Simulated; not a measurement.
A made-up structure of C3H5S (charge +1), closed shell:

| atom | x (Å) | y (Å) | z (Å) |
| --- | --- | --- | --- |
| C1 | 0.4213 | 0.1796 | -1.8967 |
| C2 | 0.1373 | -0.0727 | -0.3225 |
| C3 | 0.4048 | -0.9765 | 0.7687 |
| S4 | -0.5545 | 1.1598 | -0.6523 |
| H5 | -1.9040 | 1.1375 | -0.8200 |
| H6 | -0.0039 | 2.3474 | -0.2833 |
| H7 | -0.5575 | -1.3138 | 1.1800 |
| H8 | 0.8718 | -0.4039 | 1.5829 |
| H9 | 1.0244 | -1.8235 | 0.4835 |

It is relaxed with PBE-D4/def2-SVP and then PBE0-D4/def2-TZVP. Atoms count as bonded within 1.22 times the sum of their covalent radii (H–H: 0.88 Å). The end point is not checked to be a true minimum.

Does its bonding change? (A judgement: the text doesn't fix the answer.)

The calculation gives: Yes. Formed: none; broken: C2–S4.

Where it ends: The first stage lowers the energy by 5.52 eV in 21 steps. It ends as C₃H₅S ([CH3][C][C][SH2]), total charge +1:
C1  (-0.226, 0.589, -0.529)
C2  (0.174, -0.334, 0.138)
C3  (0.634, -1.419, 0.956)
S4  (-0.647, 1.745, -1.642)
H5  (-1.987, 1.861, -1.433)
H6  (-0.362, 2.896, -0.975)
H7  (-0.221, -1.959, 1.373)
H8  (1.235, -1.032, 1.784)
H9  (1.241, -2.111, 0.368)
(Å)

Labels in which every atom is bracketed show which atoms are joined, not bond orders.

For scale, one of the runs: PBE0-D4/def2-TZVP relaxation, 160 basis functions, launched by `dft run in.yaml --threads 2 --pin off --events-out ev --progress --plain --max-ram 4352MiB`. Hardware: 2 CPU threads of an Arm Neoverse V1, shared host. Wall time about 23 s.
